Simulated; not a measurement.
A run for the program: U-B3LYP/aug-cc-pV(T+d)Z on LiCl, a point of a bond scan (R = 4.034 Å). Files ending in .json are basis or fitting sets from the Basis Set Exchange.

Input:
```yaml
crystal:
  periodic: [false, false, false]
  atoms:
    - {symbol: Li, position_ang: [-0.00000000, -0.00000000, -1.71432359]}
    - {symbol: Cl, position_ang: [0.00000000, 0.00000000, 2.31937897]}
basis:
  gaussian:
    orbitals: aug-cc-pV_T+d_Z.json
hamiltonian:
  xc: {name: B3LYP}
magnetization: {spin_polarized: true, initial_magnetization: 0}
```

The head of its log:

```
WARN dft: RAYON_NUM_THREADS=1 ignored (pool sized by the plan → 1); use --threads N
Functional definition: B3LYP
integrals: 0.02 GiB planned
540 factors; their error is unknown
mean field: 0.30 GiB planned
mean field evaluation 1: about -12725.6196 eV, gradient 1.7e1 eV
mean field evaluation 2: about -12579.7828 eV, gradient 9.9e1 eV
```

Q: Predict the final total energy.

A: -467.7395 hartree.
